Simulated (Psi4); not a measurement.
# SiHClO (SMILES O[Si]Cl): PBE/pcseg-4 (density fitting, sweep point 5)

What is the vertical ionisation energy of SiHClO at PBE/pcseg-4 (density fitting, sweep point 5)? Input form: a Python script.

The results are computed with Psi4 1.11.

## Step 1: Starting point

SiHClO has 4 atoms, charge 0, and is taken as a singlet. As SMILES, `O[Si]Cl`. The shape is that of a PBE0-D4/def2-TZVP optimisation.

Bond lengths: O1–Si2 1.637 Å, Si2–Cl3 2.110 Å, O1–H4 0.963 Å. Angles: O1–Si2–Cl3 101.3°, Si2–O1–H4 120.4°.

## Step 2: The energy at PBE/pcseg-4 (density fitting, sweep point 5)

run.py reads:

```python
import psi4

psi4.set_memory(1600000000)
psi4.set_num_threads(1)
psi4.core.set_output_file('clhosi.out', False)

mol = psi4.geometry("""
0 1
O     -1.72305228     0.85075470    -0.58335845
Si    -0.82051908    -1.49231672     1.22265280
Cl     3.14129174    -1.32469801     0.79633059
H     -0.49284057     1.85268749    -1.47398638
units bohr
symmetry c1
""")

psi4.set_options({
    'basis': 'pcseg-4',
    'puream': True,
    'scf_type': 'df',
    'dft_radial_points': 99,
    'dft_spherical_points': 590,
})

E, wfn = psi4.energy("pbe", return_wfn=True)
print(f'pbe energy: {E:.10f} Eh')
```

Started as:

```sh
$ python run.py
```

clhosi.out:

```text
[...]
  Running in c1 symmetry.
[...]
  Nuclear repulsion =  131.427828356113906
[...]
  Multiplicity = 1
[...]
  Nalpha       = 20
  Nbeta        = 20
[...]
    Number of basis functions: 372
[...]
   @DF-RKS iter   1:  -824.97881492623151   -1.06689e-01   2.44331e-03 DIIS/ADIIS
[...]
   @DF-RKS iter   9:  -825.26791641728391   -3.28281e-07   5.94467e-07 DIIS
[...]
    Orbital Energies [Eh]
    ---------------------
    Doubly Occupied:
       1A   -100.647152     2A    -65.441922     3A    -18.786871
       4A     -9.172787     5A     -6.991008     6A     -6.988122
       7A     -6.986677     8A     -5.098117     9A     -3.511395
      10A     -3.508502    11A     -3.503883    12A     -0.950073
      13A     -0.751424    14A     -0.527856    15A     -0.418421
      16A     -0.345708    17A     -0.342889    18A     -0.300341
      19A     -0.292375    20A     -0.242385
[...]
  @DF-RKS Final Energy:  -825.26791641728391
   => Energetics <=
    Nuclear Repulsion Energy =            131.4278283561139062
    One-Electron Energy =               -1402.8699381088363225
    Two-Electron Energy =                 503.8985280288379158
    DFT Exchange-Correlation Energy =     -57.7243346933993919
    Empirical Dispersion Energy =           0.0000000000000000
    VV10 Nonlocal Energy =                  0.0000000000000000
    Total Energy =                       -825.2679164172839137
[...]
 Multipole Moments:
 ------------------------------------------------------------------------------------
     Multipole            Electronic (a.u.)      Nuclear  (a.u.)        Total (a.u.)
 ------------------------------------------------------------------------------------
 L = 1.  Multiply by 2.5417464519 to convert [e a0] to [Debye]
 Dipole X            :          1.7240515           -1.7990066           -0.0749551
 Dipole Y            :         -1.2925595            1.5691346            0.2765751
 Dipole Z            :          0.9056587           -1.1208639           -0.2152052
 Magnitude           :                                                    0.3583648
[...]
```

On the terminal:

```text
pbe energy: -825.2679164173 Eh
```

Run time: 64 s. Hardware: 1 thread of Intel Xeon Platinum 8488C (Sapphire Rapids), shared host; peak memory 1.5 GiB.

## Step 3: The doublet cation

clhosi.py reads:

```python
import psi4

psi4.set_memory('1600 MB')
psi4.set_num_threads(1)
psi4.set_output_file('psi4.out', False)

m = psi4.geometry("""
1 2
O     -1.72305228     0.85075470    -0.58335845
Si    -0.82051908    -1.49231672     1.22265280
Cl     3.14129174    -1.32469801     0.79633059
H     -0.49284057     1.85268749    -1.47398638
units bohr
symmetry c1
""")

options = {'reference': 'uks', 'puream': True, 'scf_type': 'df', 'dft_radial_points': 99, 'dft_spherical_points': 590, 'maxiter': 150}
psi4.set_options(options)

E, wfn = psi4.energy("pbe/pcseg-4", return_wfn=True)
print('E =', round(E, 9))
```

Started as:

```sh
$ python clhosi.py
```

psi4.out:

```text
[...]
  Running in c1 symmetry.
[...]
  Nuclear repulsion =  131.427828356113906
[...]
  Multiplicity = 2
[...]
  Nalpha       = 20
  Nbeta        = 19
[...]
    Number of basis functions: 372
[...]
   @DF-UKS iter   1:  -824.65728122566713    2.14844e-01   2.29064e-03 DIIS/ADIIS
[...]
   @DF-UKS iter  10:  -824.90677021132308   -2.16872e-07   6.69635e-07 DIIS
[...]
   @S^2 Observed:                7.543707210E-01
[...]
    Orbital Energies [Eh]
    ---------------------
    Alpha Occupied:
       1A   -100.914061     2A    -65.762810     3A    -19.029861
       4A     -9.435855     5A     -7.259131     6A     -7.249343
       7A     -7.248719     8A     -5.413606     9A     -3.827137
      10A     -3.824273    11A     -3.820783    12A     -1.187301
      13A     -1.004360    14A     -0.775334    15A     -0.670568
      16A     -0.587530    17A     -0.578022    18A     -0.540862
      19A     -0.536217    20A     -0.525078
    Alpha Virtual:
      21A     -0.369562    22A     -0.284354    23A     -0.238222
      24A     -0.179142    25A     -0.144625    26A     -0.117599
[...]
  @DF-UKS Final Energy:  -824.90677021132308
   => Energetics <=
    Nuclear Repulsion Energy =            131.4278283561139062
    One-Electron Energy =               -1392.2164340598296803
    Two-Electron Energy =                 493.3050876563689826
    DFT Exchange-Correlation Energy =     -57.4232521639762226
    Empirical Dispersion Energy =           0.0000000000000000
    VV10 Nonlocal Energy =                  0.0000000000000000
    Total Energy =                       -824.9067702113230780
[...]
 Multipole Moments:
 ------------------------------------------------------------------------------------
     Multipole            Electronic (a.u.)      Nuclear  (a.u.)        Total (a.u.)
 ------------------------------------------------------------------------------------
 L = 1.  Multiply by 2.5417464519 to convert [e a0] to [Debye]
 Dipole X            :          1.0307001           -1.7990066           -0.7683065
 Dipole Y            :         -1.7618520            1.5691346           -0.1927174
 Dipole Z            :          1.3318655           -1.1208639            0.2110016
 Magnitude           :                                                    0.8197295
[...]
```

On the terminal:

```text
E = -824.906770211
```

Wall time 89 s (1 thread of Intel Xeon Platinum 8488C (Sapphire Rapids), shared host); peak memory 1.5 GiB.

## Step 4: Results

At PBE/pcseg-4 (density fitting, sweep point 5):

| quantity | value |
| --- | --- |
| singlet SiHClO: total energy | -825.26792 Eh |
| singlet SiHClO: dipole moment | 0.91 D |
| singlet SiHClO: HOMO energy | -6.60 eV |
| singlet SiHClO: LUMO energy | -2.91 eV |
| singlet SiHClO: HOMO–LUMO gap | 3.68 eV |
| doublet cation: total energy | -824.90677 Eh |
| doublet cation: HOMO energy (highest over α and β) | -14.29 eV |
| doublet cation: LUMO energy (lowest over α and β) | -13.00 eV |
| doublet cation: ⟨S²⟩ | 0.754 |
| vertical ionisation energy (to the doublet cation) | 9.827 eV |

**Reading.** The vertical ionisation energy comes to 9.83 eV (948 kJ/mol). −ε(HOMO) before ionisation, 6.60 eV, is 3.23 eV below this ionisation energy.
